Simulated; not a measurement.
H2N, charge +1, singlet, geometry from GFN2-xTB of the parent state (a state made from the parent by changing its charge); the program with CAM-B3LYP/def2-SVP.

The input:
Input:
```yaml
crystal:
  periodic: [false, false, false]
  atoms:
    - {symbol: N, position_ang: [0.00669643, 0.12471327, 0.03430287]}
    - {symbol: H, position_ang: [-0.85214990, -0.39082144, -0.12434158]}
    - {symbol: H, position_ang: [0.80527491, -0.48217148, -0.11577850]}
basis:
  gaussian:
    orbitals: def2-SVP
hamiltonian:
  xc: cam_b3lyp
total_charge: 1
```

Question: Predict the main parts of the log of this run.

Answer: 
```
Functional definition: CAM-B3LYP
250 factors; integrals over basis functions are off by at most 4.9e-4 eV
70 factors; integrals over basis functions are off by at most 1.1e-5 eV
mean field evaluation 1: about -1503.4473 eV, gradient 3.3e1 eV
mean field evaluation 2: about -1504.7847 eV, gradient 2.1e1 eV
mean field evaluation 4: about -1505.7568 eV, gradient 2.5e-1 eV
mean field evaluation 8: about -1505.7558 eV, gradient 6.6e-4 eV
mean field -1505.75583467 eV, -55.3355062863 hartree, gradient 8.7e-6 eV, S^2 0.000000; 0 other end points of the search recorded, 0 dependent functions left out
reference -1505.75588279 eV, -55.3355080547 hartree; 4, 4 occupied and 20, 20 virtual orbitals, 250 factors
Total energy: -1505.75588279 eV, -55.3355080547 hartree
```
